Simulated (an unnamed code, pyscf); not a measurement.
H₃C–CH₂–AlH₂ → H₂C=CH₂ + AlH₃, an elimination on the singlet surface: C–H, Al–C broken, Al–H formed. Optimised with ωB97X-D3(BJ)/def2-SVP in PySCF. Wave-function energies: unnamed code, frozen core, RHF or UHF references. In kcal/mol, from the reactant's lowest minimum found.

Cost: rough CPU time of the saddle's run relative to CCSD(T)/cc-pV(D+d)Z, from one job on a shared machine, with the HF step and its search for lower states.

| level | barrier | reaction energy | cost |
|---|---|---|---|
| M06-2X/def2-TZVP | 30.77 | +34.51 | – |
| ωB97X-D3(BJ)/def2-TZVP | 32.16 | +35.21 | – |
| CCSD(T)/cc-pV(D+d)Z | 33.37 | +29.06 | 1 |
| CCSDT(Q)/cc-pV(D+d)Z | ? | ? | 200 |
| CCSD(T)/cc-pV(T+d)Z | 32.36 | +31.22 | 9 |
| CCSD(T)/cc-pV(Q+d)Z | ? | +31.62 | – |

### Question
Complete the blanks.

### Answer

- CCSDT(Q)/cc-pV(D+d)Z, barrier: 33.06
- CCSDT(Q)/cc-pV(D+d)Z, reaction energy: +28.96
- CCSD(T)/cc-pV(Q+d)Z, barrier: 32.13

In cc-pV(D+d)Z, going from CCSD(T) to CCSDT(Q) shifts the barrier by -0.30 and the reaction energy by -0.10 kcal/mol. With HF in the quadruple-zeta basis and the correlation energy extrapolated as X⁻³ from X = 3, 4, CCSD(T) gives 32.12 and +32.14; adding the double-zeta shift gives ΔE‡ = 31.81 and ΔE = +32.04 kcal/mol, without core correlation, relativity or geometry relaxation at these levels. On the reactant side the descent ends in a point that may be a rotor saddle (no frequency run), 2.96 kcal/mol over the lowest minimum found and 29.20 kcal/mol under the saddle at ωB97X-D3(BJ)/def2-TZVP. On the product side the descent ends in a bound adduct, 14.27 kcal/mol under the separated species and 11.22 kcal/mol under the saddle at ωB97X-D3(BJ)/def2-TZVP. At M06-2X, ωB97X-D3(BJ) the saddle lies under the separated products, which points to a path from their complex (located at ωB97X-D3(BJ) alone), and parting the products costs more than the saddle. At the saddle there is also a short Al–C contact that neither side keeps. This saddle turned up in a search for another step; its sides and bond changes are read from the two ends of the descent. One saddle was located; it need not be the lowest between these sides.
